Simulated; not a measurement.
PbCl₂ (Pnma, No. 62) was calculated with G0W0@PBEsol (plane waves, hard PAW, contour deformation).

The same calculation (at the measured cell, 26.044 Å³/atom) with different numerical settings; throughout: k mesh 2×2×1:

```tsv
run	response cutoff (eV)	empty bands	quasiparticle gap on the mesh (eV)	quasiparticle gap at Γ (eV)	rough time
1	50	461	5.151	5.551	4 core-min
2	75	847	5.221	5.590	10 core-min
3	100	1304	5.279	5.637	20 core-min
4	125	1822	5.332	5.683	40 core-min
5	150	2395	5.375	5.722	90 core-min
```

In the column quasiparticle gap on the mesh (eV) the first row differs from the last by -0.224 and the next to last by -0.043.

The last row is no converged limit: other settings stay fixed.

Spin–orbit coupling is not included.

Note: filled d or f shells below the valence bands can shift G0W0 gaps through exchange with them, which wasn't tested here.
